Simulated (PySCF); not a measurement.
Shifts of the heteroatoms

Atoms are numbered as in `[OH:1][C:2]([F:3])([F:4])[F:5]`; H(Xn) means a hydrogen on atom n.

Computed data (PySCF): B97-2/pcSseg-2 with gauge-including orbitals, PBE0-D3(BJ)/def2-TZVP structure. One conformer, non-relativistic Hamiltonian, no solvent, one averaged value for each set of equivalent atoms.

(1) Predict the 19F NMR data.

(2) Where does 17O resonate?

Answers

(1) 
```
   atoms                environment  σ (ppm)  δ (ppm)
F3/F4/F5  fluorine of an OCF3 group    243.8    -58.5
```

Shieldings were converted by a linear fit to measured shifts: 19F (scatter 4.2 ppm rms, 5.7 ppm with the 8 outliers that the fit left out vs CFCl3, solution or neat liquid, with a term for F on sp3 carbon). A few per cent of atoms miss by over 2 rms, more outside the fitted compound classes.

On a 300 MHz spectrometer 19F resonates near 282.3 MHz, so 1 ppm is 282.3 Hz.

(2) 
```json
{"atoms": "O1", "environment": "alcohol oxygen", "σ (ppm)": "214.4", "δ (ppm)": "71.0"}
```

Shieldings were converted by a linear fit to measured shifts: 17O (scatter 12.2 ppm rms vs liquid water, solution or neat liquid). Occasional misses reach two or three times the rms, and more in compound classes unlike the fitted ones.

On a 500 MHz spectrometer 17O resonates near 67.8 MHz, so 1 ppm is 67.8 Hz.

Timing: the B97-2/pcSseg-2 NMR shielding run behind this (6 atoms in its input) took 18 s of wall time on one thread of Arm Neoverse N1, with a peak memory of 0.74 GiB. The host was shared with other jobs, which can slow a run.
